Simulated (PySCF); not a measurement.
# doublet BClO+: levels of theory compared

We compute a comparison of 4 runs (UHF/STO-3G, UHF/3-21G, UB3LYP/6-31G*, USCS-MP2/def2-TZVPP) of doublet BClO+. 

The calculation is run with PySCF 2.14.0.

4 further runs of the same task are left out: 1 that didn't finish, 3 set aside as unsound or not needed.

## (1) The system as given

BClO+ has 3 atoms, charge +1, and is taken as a doublet. SMILES of the parent species: `O=BCl`. The coordinates come from a GFN2-xTB relaxation. That shape belongs to the parent species and isn't relaxed for this state.

Bond lengths: O1–B2 1.193 Å, B2–Cl3 1.639 Å. Angles: O1–B2–Cl3 179.9°.

## (2) A single-point energy at UHF/STO-3G (run 1)

File geometry.xyz:

```xyz
3
BClO
O      1.019560     0.606200     0.626990
B      0.113080     0.066620     0.069470
Cl    -1.132640    -0.672810    -0.696460
```

File calc.py:

```python
from pyscf import gto

molecule = gto.Mole()
molecule.atom = 'geometry.xyz'
molecule.basis = 'sto-3g'
molecule.max_memory = 1860
molecule.spin = 1
molecule.charge = 1
molecule.verbose = 3
molecule.build()

mf = molecule.UHF()
mf.conv_tol = 1e-10
mf.kernel()
if not mf.converged:
    mf = mf.newton().run(mf.mo_coeff, mf.mo_occ)

etot = mf.e_tot
print('Final energy', etot)
```

Launch:

```bash
$ OMP_NUM_THREADS=1 python calc.py
```

What it wrote:

```text
converged SCF energy = -552.502549178982  <S^2> = 0.77279055  2S+1 = 2.0226622
Final energy -552.5025491789825
```

Wall time 0.82 s (1 thread of Arm Neoverse V1, shared host); peak memory 0.12 GiB.

## (3) A single-point energy at UHF/3-21G (run 2)

File run.py:

```python
from pyscf import gto

molecule = gto.Mole()
molecule.atom = '''
O      1.019560     0.606200     0.626990
B      0.113080     0.066620     0.069470
Cl    -1.132640    -0.672810    -0.696460
'''
molecule.spin = 1
molecule.verbose = 3
molecule.max_memory = 1860
molecule.basis = '3-21g'
molecule.charge = 1
molecule.build()

mf = molecule.UHF()
mf.conv_tol = 1e-10
mf.kernel()
if not mf.converged:
    mf = mf.newton().run(mf.mo_coeff, mf.mo_occ)

e_final = mf.e_tot
print('Final energy', e_final)
```

Launch:

```bash
$ OMP_NUM_THREADS=1 python run.py
```

What it wrote:

```text
converged SCF energy = -555.92480198828  <S^2> = 0.77004622  2S+1 = 2.0199467
Final energy -555.9248019882796
```

Run time: 0.84 s. Hardware: 1 thread of Arm Neoverse V1, shared host; peak memory 0.12 GiB.

## (4) The energy at UB3LYP/6-31G(d) (spherical functions) (run 3)

File calc.py:

```python
from pyscf import gto, dft

mol = gto.M(
    atom='''
O    1.019560   0.606200   0.626990
B    0.113080   0.066620   0.069470
Cl  -1.132640  -0.672810  -0.696460
''',
    basis='6-31g*',
    spin=1,
    verbose=4,
    max_memory=1860,
    charge=1,
)

mf = dft.UKS(mol)
mf.xc = 'b3lyp'
mf.grids.level = 5
mf.conv_tol = 1e-10
mf.kernel()
if not mf.converged:
    mf = mf.newton().run(mf.mo_coeff, mf.mo_occ)

e_final = mf.e_tot
print('E = %.10f Eh' % e_final)
```

Launch:

```bash
$ OMP_NUM_THREADS=1 python calc.py
```

What it wrote:

```text
PySCF version 2.14.0

[... 51 lines left out ...]
WARN: beta  nocc = 14  HOMO -0.395612402854032 >= LUMO -0.395612355788368
[... 50 lines left out ...]
converged SCF energy = -559.883800027673  <S^2> = 0.76458344  2S+1 = 2.0145307
E = -559.8838000277 Eh
```

It took 8.4 s on 1 thread of Arm Neoverse V1, shared host; peak memory 0.27 GiB.

## (5) The energy at USCS-MP2/def2-TZVPP (run 4)

File run.py:

```python
from pyscf import gto, mp

system = gto.M(
    atom='''
O    1.019560   0.606200   0.626990
B    0.113080   0.066620   0.069470
Cl  -1.132640  -0.672810  -0.696460
''',
    spin=1,
    max_memory=1860,
    charge=1,
    verbose=3,
    basis='def2-tzvpp',
)

mf = system.UHF()
mf.conv_tol = 1e-10
mf.kernel()
if not mf.converged:
    mf = mf.newton().run(mf.mo_coeff, mf.mo_occ)

pt = mp.MP2(mf, frozen=7).run()
etot = mf.e_tot + 1.2 * pt.e_corr_os + pt.e_corr_ss / 3
print('E(%s) = %.9f' % ('SCS-MP2', etot))
```

Launch:

```bash
$ OMP_NUM_THREADS=1 python run.py
```

What it wrote:

```text
converged SCF energy = -558.771139879585  <S^2> = 0.76246297  2S+1 = 2.0124244
E(UMP2) = -559.202329105007  E_corr = -0.431189225421574
E(SCS-UMP2) = -559.195056751319  E_corr = -0.423916871734534
E(SCS-MP2) = -559.195056751
```

It took 5.7 s on 1 thread of Arm Neoverse V1, shared host; peak memory 0.27 GiB.

## (6) The series

```
run                                level  integration grid  frozen core orbitals  energy (Eh)  HOMO energy (eV)  LUMO energy (eV)   ⟨S²⟩  wall time
  1                           UHF/STO-3G                 –                     –  -552.502549            -20.67             -8.95  0.773     0.82 s
  2                            UHF/3-21G                 –                     –  -555.924802            -21.43            -10.38  0.770     0.84 s
  3  UB3LYP/6-31G* (spherical functions)                 5                     –  -559.883800            -17.79            -15.48  0.765      8.4 s
  4                  USCS-MP2/def2-TZVPP                 –                     7  -559.195057            -21.18             -9.38  0.762      5.7 s
```

## (7) Results

| quantity | value |
| --- | --- |
| run 4: total energy | -559.19506 Eh |
| run 4: HOMO energy (Hartree–Fock orbitals) (highest over α and β) | -21.18 eV |
| run 4: LUMO energy (Hartree–Fock orbitals) (lowest over α and β) | -9.38 eV |
| run 4: correlation energy (7 core orbitals frozen) | -423.9 mEh |
| run 4: ⟨S²⟩ of the reference determinant | 0.762 |

In words: In run 1 the basis is minimal, so the values are rough. All runs together took 16 s, the longest 8.4 s.
